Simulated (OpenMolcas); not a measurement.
# C3H6O (oxetane): a chain of runs

Wanted: a single-point energy (HF/ANO-RCC-MB), then the excited states (CASSCF(2,2)/ANO-RCC-VDZP), then the vertical excitations (CASPT2(2,2)/ANO-RCC-VDZP) of C3H6O (oxetane). 

The results are computed with OpenMolcas 26.06.

### 1 Starting point

The species is C3H6O (10 atoms), meant as a singlet with charge 0. SMILES: `C1COC1`. Geometry: relaxed at PBE0-D4/def2-TZVP.

Bond lengths: C1–C2 1.532 Å, C2–O3 1.434 Å, C1–C4 1.532 Å, O3–C4 1.434 Å, C1–H5 1.089 Å, C1–H6 1.089 Å, C2–H7 1.095 Å, C2–H8 1.095 Å, C4–H9 1.095 Å, C4–H10 1.095 Å. Some angles: C1–C2–O3 91.9°, C2–C1–C4 84.4°, C2–O3–C4 91.7°, C1–C4–O3 91.9°, C1–C2–H7 115.7°, C1–C2–H8 115.8°, O3–C2–H7 111.7°, O3–C2–H8 111.8°, C2–C1–H5 115.3°, C2–C1–H6 115.5°.

### 2 The energy at HF/ANO-RCC-MB (DKH2) (run 1)

Contents of step1.inp:

```
&GATEWAY
  Coord
  10
  angstrom
  C       -0.599130       0.517750      -0.075190
  C       -0.419380      -0.997090       0.061270
  O        1.008280      -0.871970       0.109830
  C        0.930030       0.555770       0.001820
  H       -1.025190       0.851830      -1.020120
  H       -1.121860       1.003500       0.747450
  H       -0.819130      -1.441330       0.978800
  H       -0.745780      -1.595590      -0.795340
  H        1.348230       1.052830       0.883310
  H        1.443940       0.924300      -0.891830
  Basis
  ANO-RCC-MB
  Group
  NoSym

&SEWARD

&SCF
  PrOrbitals
  0
```

Launch:

```console
$ export MOLCAS_MEM=1860
$ pymolcas step1.inp > step1.log
```

Output:

```text
--- Start Module: gateway ---
[...]
--- Stop Module: gateway /rc=_RC_ALL_IS_WELL_ ---
--- Start Module: seward ---
[...]
      Basis functions           26
--- Stop Module: seward /rc=_RC_ALL_IS_WELL_ ---
[...]
--- Start Module: scf ---
[...]
       Convergence after   9 Iterations
[...]
::    Total SCF energy                               -191.7957322080
[...]
      Total spin, S                                     0.0000000000
[...]
      Total electronic charge=   32.000000
      Total            charge=   -0.000000
[...]
      Dipole Moment (debye):
      Origin of the operator (angstrom)=    0.2436   -0.2107    0.0261
                   X= -1.6451E+00               Y=  1.4229E+00               Z= -1.7304E-01           Total=  2.1820E+00
      Quadrupole Moment (debye*angstrom):
[...]
--- Stop Module: scf /rc=_RC_ALL_IS_WELL_ ---
[...]
```

Wall time 2.5 s (1 thread of Arm Neoverse V2, shared host); peak memory 0.38 GiB.

### 3 The vertical excitations at CASSCF(2,2)/ANO-RCC-VDZP (DKH2, RICD fitting, 3 states averaged) (run 2)

Contents of step2.input:

```
&GATEWAY
  Coord
  10
  angstrom
  C       -0.599130       0.517750      -0.075190
  C       -0.419380      -0.997090       0.061270
  O        1.008280      -0.871970       0.109830
  C        0.930030       0.555770       0.001820
  H       -1.025190       0.851830      -1.020120
  H       -1.121860       1.003500       0.747450
  H       -0.819130      -1.441330       0.978800
  H       -0.745780      -1.595590      -0.795340
  H        1.348230       1.052830       0.883310
  H        1.443940       0.924300      -0.891830
  Basis = ANO-RCC-MB
  Group = NoSym

&SEWARD

&RASSCF
  FileOrb = $CurrDir/step1.ScfOrb
  Spin = 1
  Nactel = 2 0 0
  Inactive = 15
  Ras2 = 2
  CIRoot = 3 3 1
  OrbListing = Nothing
>>> COPY $Project.RunFile RUNFIL1
>>> COPY $Project.RasOrb INPORB

&GATEWAY
  Coord
  10
  angstrom
  C       -0.599130       0.517750      -0.075190
  C       -0.419380      -0.997090       0.061270
  O        1.008280      -0.871970       0.109830
  C        0.930030       0.555770       0.001820
  H       -1.025190       0.851830      -1.020120
  H       -1.121860       1.003500       0.747450
  H       -0.819130      -1.441330       0.978800
  H       -0.745780      -1.595590      -0.795340
  H        1.348230       1.052830       0.883310
  H        1.443940       0.924300      -0.891830
  Basis = ANO-RCC-VDZP
  Group = NoSym
  RICD

&SEWARD
>>> COPY $Project.RunFile RUNFIL2

&EXPBAS

&RASSCF
  FileOrb = $Project.ExpOrb
  Spin = 1
  Nactel = 2 0 0
  Inactive = 15
  Ras2 = 2
  CIRoot = 3 3 1
  OrbListing = Nothing
  OrbAppear = Compact
```

Launch:

```console
$ export MOLCAS_MEM=1860
$ pymolcas step2.input > step2.log
```

Output:

```text
--- Start Module: gateway ---
[...]
--- Stop Module: gateway /rc=_RC_ALL_IS_WELL_ ---
[...]
      Basis functions           26
[...]
      Number of active orbitals                  2
[...]
      Spin quantum number                      0.0
[...]
      Active orbitals                            2
[...]
      Number of CSFs                             3
[...]
      Number of root(s) required                 3
[...]
      Convergence after 13 iterations
[...]
      printout of CI-coefficients larger than  0.05 for root  1
      energy=    -191.778205
      conf/sym  11     Coeff  Weight
             1  20   0.48634 0.23652
             2  ud   0.72584 0.52684
             3  02   0.48646 0.23664
[...]
      Natural orbitals and occupation numbers for root  1
      sym 1:   0.001442   1.998558
      Natural orbitals and occupation numbers for root  2
      sym 1:   1.000352   0.999648
      Natural orbitals and occupation numbers for root  3
      sym 1:   0.001442   1.998558
      ************************************************************************************************************************
      *                                                    Final results                                                     *
[...]
::    RASSCF root number  1 Total energy:   -191.77820454
::    RASSCF root number  2 Total energy:   -191.42698525
::    RASSCF root number  3 Total energy:   -190.94350820
[...]
      Basis functions           86
[...]
--- Start Module: expbas ---
[...]
--- Stop Module: expbas /rc=_RC_ALL_IS_WELL_ ---
--- Start Module: rasscf ---
[...]
      Convergence after 24 iterations
[...]
      Natural orbitals and occupation numbers for root  1
      sym 1:   0.000040   1.999960
      Natural orbitals and occupation numbers for root  2
      sym 1:   1.001784   0.998216
      Natural orbitals and occupation numbers for root  3
      sym 1:   1.999960   0.000040
      ************************************************************************************************************************
      *                                                    Final results                                                     *
[...]
::    RASSCF root number  1 Total energy:   -192.04611208
::    RASSCF root number  2 Total energy:   -191.77550632
::    RASSCF root number  3 Total energy:   -191.35786283
[...]
      Total electronic charge=   32.000000
      Total            charge=   -0.000000
[...]
      Dipole Moment (debye):
      Origin of the operator (angstrom)=    0.2436   -0.2107    0.0261
                   X= -4.4571E-01               Y=  3.8335E-01               Z= -1.1644E-01           Total=  5.9931E-01
      Quadrupole Moment (debye*angstrom):
[...]
--- Stop Module: rasscf /rc=_RC_ALL_IS_WELL_ ---
[...]
```

Wall time 11 s (1 thread of Arm Neoverse V2, shared host); peak memory 0.38 GiB.

The roots found:

```
excited state  energy (eV)
            1        7.364
            2       18.728
```

### 4 The vertical excitations at CASPT2(2,2)/ANO-RCC-VDZP (DKH2, RICD fitting, ipea shift 0.25 Eh, pt2 variant MS, 3 states averaged) (run 3)

Contents of step3.input:

```
&GATEWAY
  Coord
  10
  angstrom
  C       -0.599130       0.517750      -0.075190
  C       -0.419380      -0.997090       0.061270
  O        1.008280      -0.871970       0.109830
  C        0.930030       0.555770       0.001820
  H       -1.025190       0.851830      -1.020120
  H       -1.121860       1.003500       0.747450
  H       -0.819130      -1.441330       0.978800
  H       -0.745780      -1.595590      -0.795340
  H        1.348230       1.052830       0.883310
  H        1.443940       0.924300      -0.891830
  Basis=ANO-RCC-VDZP
  Group=NoSym
  RICD

&SEWARD

&RASSCF
  FileOrb=$CurrDir/step2.RasOrb
  Spin=1
  Nactel=2 0 0
  Inactive=15
  Ras2=2
  CIRoot=3 3 1
  OrbListing=Nothing
  OrbAppear=Compact

&CASPT2
  Multistate=all
  Imaginary=0.2

&RASSI
  NrOfJobIphs=1 all
  IphNames
  JOBMIX
  EJob
```

Launch:

```console
$ export MOLCAS_MEM=1860
$ pymolcas step3.input > step3.log
```

Output:

```text
--- Start Module: gateway ---
[...]
--- Stop Module: gateway /rc=_RC_ALL_IS_WELL_ ---
[...]
      Basis functions           86
[...]
      Number of active orbitals                  2
[...]
      Spin quantum number                      0.0
[...]
      Active orbitals                            2
[...]
      Number of CSFs                             3
[...]
      Number of root(s) required                 3
[...]
      Convergence after  4 iterations
[...]
      printout of CI-coefficients larger than  0.05 for root  1
      energy=    -192.046109
      conf/sym  11     Coeff  Weight
             1  20   0.85267 0.72704
             2  ud   0.50255 0.25255
             3  02   0.14284 0.02040
[...]
      Natural orbitals and occupation numbers for root  1
      sym 1:   1.999960   0.000040
      Natural orbitals and occupation numbers for root  2
      sym 1:   1.001779   0.998221
      Natural orbitals and occupation numbers for root  3
      sym 1:   0.000040   1.999960
      ************************************************************************************************************************
      *                                                    Final results                                                     *
[...]
::    RASSCF root number  1 Total energy:   -192.04610930
::    RASSCF root number  2 Total energy:   -191.77550860
[...]
      Total electronic charge=   32.000000
      Total            charge=   -0.000000
[...]
      Dipole Moment (debye):
      Origin of the operator (angstrom)=    0.2436   -0.2107    0.0261
                   X= -4.4571E-01               Y=  3.8341E-01               Z= -1.1533E-01           Total=  5.9913E-01
      Quadrupole Moment (debye*angstrom):
[...]
--- Start Module: caspt2 ---
[...]
::    MS-CASPT2 Root  3     Total energy:   -192.11160948
[...]
--- Stop Module: caspt2 /rc=_RC_ALL_IS_WELL_ ---
[...]
--- Start Module: rassi ---
[...]
 ###    WARNING: EJOB used when HEFF is available, possible                  ###
 ###    extra interaction between states is ignored!                         ###
 ###############################################################################
[...]
::    RASSI State    1     Total energy:    -192.68423897515316
::    RASSI State    2     Total energy:    -192.44991437734984
::    RASSI State    3     Total energy:    -192.11160947856928
[...]
  SPIN-FREE ENERGIES:
  (Shifted by EMIN (a.u.) =       -192.6842389752)
 SF State       Relative EMIN(au)   Rel lowest level(eV)    D:o, cm**(-1)
     1             0.0000000000        0.0000000000              0.0000
     2             0.2343245978        6.3762971378          51428.3047
     3             0.5726294966       15.5820424074         125677.6477
[...]
--- Stop Module: rassi /rc=_RC_ALL_IS_WELL_ ---
[...]
```

Wall time 6.9 s (1 thread of Arm Neoverse V2, shared host); peak memory 0.083 GiB.

The roots found:

```
excited state  energy (eV)  strength
            1        6.376    0.0156
            2       15.582    0.0000
```

### 5 What came out

| quantity | value |
| --- | --- |
| run 1, HF/ANO-RCC-MB: total energy | -191.79573 Eh |
| run 1, HF/ANO-RCC-MB: dipole moment | 2.18 D |
| run 1, HF/ANO-RCC-MB: HOMO energy | -12.01 eV |
| run 1, HF/ANO-RCC-MB: LUMO energy | 8.95 eV |
| run 1, HF/ANO-RCC-MB: HOMO–LUMO gap | 20.96 eV |
| run 2, CASSCF(2,2)/ANO-RCC-VDZP: energy of the lowest of 3 roots | -192.04611 Eh |
| run 2, CASSCF(2,2)/ANO-RCC-VDZP: dipole moment (CASSCF density) | 3.49 D |
| run 2, CASSCF(2,2)/ANO-RCC-VDZP: lowest excitation energy within this active space | 7.36 eV |
| run 3, CASPT2(2,2)/ANO-RCC-VDZP: energy of the lowest of 3 roots | -192.68424 Eh |
| run 3, CASPT2(2,2)/ANO-RCC-VDZP: dipole moment (CASSCF density) | 3.49 D |
| run 3, CASPT2(2,2)/ANO-RCC-VDZP: lowest excitation energy within this active space | 6.38 eV |

What this shows: The orbitals (run 2, CASSCF(2,2)/ANO-RCC-VDZP) are averaged over several states, so each root lies above its own optimum (it can stand above Hartree-Fock), and forces and dipoles share that bias. The basis has no diffuse functions, so Rydberg states are missing or pushed up, and the true lowest state may lie lower. The brightest of the 2 transitions from the ground state lies at 6.38 eV (194 nm, f = 0.016).
